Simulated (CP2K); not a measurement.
**C2H7Al (SMILES [CH3][AlH][CH3]): BLYP-D3(BJ)/DZVP-MOLOPT-SR-GTH (core potential)**

What is the energy change on altering one bond length of C2H7Al at BLYP-D3(BJ)/DZVP-MOLOPT-SR-GTH (core potential)? 

Program for the calculation: CP2K 2026.2.

### 1 The system as given

The species is C2H7Al (10 atoms), meant as a singlet with charge 0. As SMILES, `[CH3][AlH][CH3]`. The shape is that of a PBE0-D4/def2-TZVP optimisation.

Bond lengths: C1–Al2 1.954 Å, Al2–C3 1.954 Å, C1–H4 1.095 Å, C1–H5 1.092 Å, C1–H6 1.096 Å, Al2–H7 1.595 Å, C3–H8 1.093 Å, C3–H9 1.095 Å, C3–H10 1.096 Å. Some angles: C1–Al2–C3 121.2°, C1–Al2–H7 120.2°, C3–Al2–H7 118.5°, Al2–C1–H4 111.1°, Al2–C1–H5 113.4°, Al2–C1–H6 110.4°, Al2–C3–H8 113.4°, Al2–C3–H9 111.0°, Al2–C3–H10 110.5°, H4–C1–H5 108.0°.

### 2 The energy at BLYP-D3(BJ)/DZVP-MOLOPT-SR-GTH (core potential)

File mol.inp:

```
&GLOBAL
 PROJECT mol
 RUN_TYPE ENERGY
 PRINT_LEVEL MEDIUM
&END GLOBAL

&FORCE_EVAL
 METHOD QUICKSTEP
 &DFT
  BASIS_SET_FILE_NAME BASIS_MOLOPT
  POTENTIAL_FILE_NAME GTH_POTENTIALS
  &QS
   METHOD GPW
   EPS_DEFAULT 1.0E-10
  &END QS
  &MGRID
   CUTOFF 400
   REL_CUTOFF 50
   NGRIDS 4
  &END MGRID
  &POISSON
   PERIODIC NONE
   POISSON_SOLVER WAVELET
  &END POISSON
  &SCF
   SCF_GUESS ATOMIC
   EPS_SCF 1.0E-06
   MAX_SCF 80
   ADDED_MOS 10
   &DIAGONALIZATION
    ALGORITHM STANDARD
   &END DIAGONALIZATION
   &MIXING
    METHOD BROYDEN_MIXING
    ALPHA 0.3
    NBUFFER 8
   &END MIXING
  &END SCF
  &XC
   &XC_FUNCTIONAL BLYP
   &END XC_FUNCTIONAL
   &VDW_POTENTIAL
    POTENTIAL_TYPE PAIR_POTENTIAL
    &PAIR_POTENTIAL
     TYPE DFTD3(BJ)
     PARAMETER_FILE_NAME dftd3.dat
     REFERENCE_FUNCTIONAL BLYP
     R_CUTOFF 15
    &END PAIR_POTENTIAL
   &END VDW_POTENTIAL
  &END XC
  &PRINT
   &MOMENTS
    PERIODIC F
    REFERENCE COM
    MAX_MOMENT 1
   &END MOMENTS
   &MO ON
    ENERGIES T
    OCCUPATION_NUMBERS T
    NDIGITS 6
    &EACH
     QS_SCF 0
    &END EACH
    ADD_LAST NUMERIC
   &END MO
   &HIRSHFELD OFF
   &END HIRSHFELD
  &END PRINT
 &END DFT
 &SUBSYS
  &CELL
   ABC 13.8 13.8 13.8
   PERIODIC NONE
  &END CELL
  &COORD
   UNIT bohr
   C     -2.3037651     1.7453510    -1.4802225
   Al     0.9388159     0.0411960    -1.0136491
   C      1.7081234    -1.7933501     2.0970291
   H     -3.8814975     0.4406841    -1.1738979
   H     -2.5265638     2.5860902    -3.3519962
   H     -2.5327999     3.2573209    -0.0823921
   H      3.0343332     0.1489104    -3.1770076
   H      0.1303911    -1.8519316     3.4279632
   H      2.2712618    -3.7433585     1.6899821
   H      3.3189260    -0.9276666     3.0698601
  &END COORD
  &TOPOLOGY
   &CENTER_COORDINATES
   &END CENTER_COORDINATES
  &END TOPOLOGY
  &KIND C
   BASIS_SET DZVP-MOLOPT-SR-GTH-q4
   POTENTIAL GTH-BLYP-q4
  &END KIND
  &KIND Al
   BASIS_SET DZVP-MOLOPT-SR-GTH-q3
   POTENTIAL GTH-BLYP-q3
  &END KIND
  &KIND H
   BASIS_SET DZVP-MOLOPT-SR-GTH-q1
   POTENTIAL GTH-BLYP-q1
  &END KIND
 &END SUBSYS
&END FORCE_EVAL
```

Started as:

```
$ OMP_NUM_THREADS=1 cp2k.psmp -i mol.inp > mol.out 2>&1
```

The log of the run:

```text
CP2K| version string:                                       CP2K version 2026.2
[...]
 GLOBAL| Method name                                                        CP2K
[...]
 GLOBAL| Run type                                                         ENERGY
[...]
 DFT| Spin restricted Kohn-Sham (RKS) calculation                            RKS
 DFT| Multiplicity                                                             1
[...]
 DFT| Charge                                                                   0
[...]
 FUNCTIONAL| BECKE88:
 FUNCTIONAL| LYP:
[...]
 QS| Method:                                                                 GPW
[...]
 QS| Density cutoff [a.u.]:                                                200.0
[...]
 QS| Relative density cutoff [a.u.]:                                        25.0
[...]
                             - Atoms:                                         10
[...]
                             - Spherical basis functions:                     74
[...]
 Number of electrons:                                                         18
[...]
     1 NoMix/Diag. 0.30E+00    5.0     1.05207285       -16.4083153372 -1.64E+01
[...]
    21 Broy./Diag. 0.30E+00    5.3     0.00000037       -17.5182797382  4.08E-06
  *** SCF run converged in    21 steps ***
[...]
  Overlap energy of the core charge distribution:               0.00000161472403
  Self energy of the core charge distribution:                -42.21719166303800
  Core Hamiltonian energy:                                     13.14278307538528
  Hartree energy:                                              18.28759579892609
  Exchange-correlation energy:                                 -6.71998073615556
  Dispersion energy:                                           -0.01148782803206
  Total energy:                                               -17.51827973819022
[...]
                     Mulliken Population Analysis
 #  Atom  Element  Kind  Atomic population                           Net charge
       1     C        1          4.406352                             -0.406352
       2     Al       2          2.541833                              0.458167
       3     C        1          4.406199                             -0.406199
       4     H        3          0.947454                              0.052546
       5     H        3          0.946798                              0.053202
       6     H        3          0.947627                              0.052373
       7     H        3          0.961267                              0.038733
       8     H        3          0.947251                              0.052749
       9     H        3          0.947504                              0.052496
      10     H        3          0.947715                              0.052285
 # Total charge                             18.000000                 -0.000000
[...]
  Dipole moment [Debye]
    X= -0.2890400E+00 Y= -0.1272497E-01 Z=  0.2825411E+00  Total=      0.4043953
 ENERGY| Total FORCE_EVAL ( QS ) energy [hartree]            -17.518279738190220
[...]
```

It took 1.9 min on 1 thread of Arm Neoverse V2, shared host; peak memory 3.8 GiB.

### 3 The distorted shape at the same level

File run.inp:

```
&global
   project_name run
   run_type ENERGY
   print_level MEDIUM
&end global

&force_eval
   method Quickstep
   &dft
      basis_set_file_name BASIS_MOLOPT
      potential_file_name GTH_POTENTIALS
      &qs
         method GPW
         eps_default 1.0E-10
      &end qs
      &mgrid
         cutoff 400
         rel_cutoff 50
         ngrids 4
      &end mgrid
      &poisson
         periodic NONE
         poisson_solver WAVELET
      &end poisson
      &scf
         scf_guess ATOMIC
         eps_scf 1.0E-06
         max_scf 50
         &ot
            minimizer CG
            preconditioner FULL_SINGLE_INVERSE
         &end ot
         &outer_scf
            eps_scf 1.0E-06
            max_scf 8
         &end outer_scf
      &end scf
      &xc
         &xc_functional BLYP
         &end xc_functional
         &vdw_potential
            potential_type PAIR_POTENTIAL
            &pair_potential
               type DFTD3(BJ)
               parameter_file_name dftd3.dat
               reference_functional BLYP
               r_cutoff 15
            &end pair_potential
         &end vdw_potential
      &end xc
      &print
         &moments
            periodic F
            reference COM
            max_moment 1
         &end moments
         &mo_cubes
            nlumo 1
            nhomo -1
            write_cube F
         &end mo_cubes
         &hirshfeld OFF
         &end hirshfeld
      &end print
   &end dft
   &subsys
      &cell
         abc 13.9 13.9 13.9
         periodic NONE
      &end cell
      &coord
         C      5.879750     8.079606     6.146600
         Al     7.595650     7.177806     6.393500
         C      8.002750     6.207006     8.039600
         H      5.044850     7.389206     6.308700
         H      5.761850     8.524506     5.156100
         H      5.758550     8.879706     6.886300
         H      8.704550     7.234806     5.248700
         H      7.167850     6.176006     8.743900
         H      8.345458     5.020294     7.791884
         H      8.855150     6.665106     8.554400
      &end coord
      &kind C
         basis_set DZVP-MOLOPT-SR-GTH-q4
         potential GTH-BLYP-q4
      &end kind
      &kind Al
         basis_set DZVP-MOLOPT-SR-GTH-q3
         potential GTH-BLYP-q3
      &end kind
      &kind H
         basis_set DZVP-MOLOPT-SR-GTH-q1
         potential GTH-BLYP-q1
      &end kind
   &end subsys
&end force_eval
```

Started as:

```
$ OMP_NUM_THREADS=1 cp2k.psmp run.inp > run.out
```

The log of the run:

```text
CP2K| version string:                                       CP2K version 2026.2
[...]
 GLOBAL| Method name                                                        CP2K
[...]
 GLOBAL| Run type                                                         ENERGY
[...]
 DFT| Spin restricted Kohn-Sham (RKS) calculation                            RKS
 DFT| Multiplicity                                                             1
[...]
 DFT| Charge                                                                   0
[...]
 FUNCTIONAL| BECKE88:
 FUNCTIONAL| LYP:
[...]
 QS| Method:                                                                 GPW
[...]
 QS| Density cutoff [a.u.]:                                                200.0
[...]
 QS| Relative density cutoff [a.u.]:                                        25.0
[...]
                             - Atoms:                                         10
[...]
                             - Spherical basis functions:                     74
[...]
 Number of electrons:                                                         18
[...]
     1 OT CG       0.80E-01    5.4     0.17095766       -14.5556848670 -1.46E+01
[...]
    46 OT CG       0.10E+00    4.5     0.00000068       -17.5068481093 -3.73E-11
  *** SCF run converged in    46 steps ***
[...]
  Overlap energy of the core charge distribution:               0.00000135365732
  Self energy of the core charge distribution:                -42.21719166303800
  Core Hamiltonian energy:                                     13.01566843979948
  Hartree energy:                                              18.38171188337975
  Exchange-correlation energy:                                 -6.67555960339852
  Dispersion energy:                                           -0.01147851967462
  Total energy:                                               -17.50684810927460
[...]
                     Mulliken Population Analysis
 #  Atom  Element  Kind  Atomic population                           Net charge
       1     C        1          4.406187                             -0.406187
       2     Al       2          2.557746                              0.442254
       3     C        1          4.431501                             -0.431501
       4     H        3          0.947343                              0.052657
       5     H        3          0.946712                              0.053288
       6     H        3          0.947708                              0.052292
       7     H        3          0.960780                              0.039220
       8     H        3          0.951159                              0.048841
       9     H        3          0.898245                              0.101755
      10     H        3          0.952618                              0.047382
 # Total charge                             18.000000                 -0.000000
[...]
  Dipole moment [Debye]
    X= -0.2996212E+00 Y=  0.1468549E-01 Z=  0.3039294E+00  Total=      0.4270381
[...]
 HOMO - LUMO gap [eV] :    4.983563
 ENERGY| Total FORCE_EVAL ( QS ) energy [hartree]            -17.506848109274600
[...]
```

Wall time 5.5 min (1 thread of Arm Neoverse V2, shared host); peak memory 1.9 GiB.

### 4 Results

At BLYP-D3(BJ)/DZVP-MOLOPT-SR-GTH (core potential):

```
                                                         quantity          value
                                        first shape: total energy   -17.51828 Eh
                                       first shape: dipole moment         0.40 D
                                         first shape: HOMO energy       -6.21 eV
                                         first shape: LUMO energy       -1.22 eV
                                       first shape: HOMO–LUMO gap        4.99 eV
                                   first shape: dispersion energy  -30.16 kJ/mol
                                    distorted shape: total energy   -17.50685 Eh
                                   distorted shape: dipole moment         0.43 D
                                     distorted shape: HOMO energy       -6.20 eV
                                     distorted shape: LUMO energy       -1.22 eV
                                   distorted shape: HOMO–LUMO gap        4.98 eV
                               distorted shape: dispersion energy  -30.14 kJ/mol
energy change with the C3–H9 bond stretched from 1.095 to 1.260 Å       0.311 eV
```

With the C3–H9 bond stretched from 1.095 to 1.260 Å the energy rises by 0.31 eV (7.2 kcal/mol). The first shape isn't relaxed at this level, so the change isn't measured from a minimum.
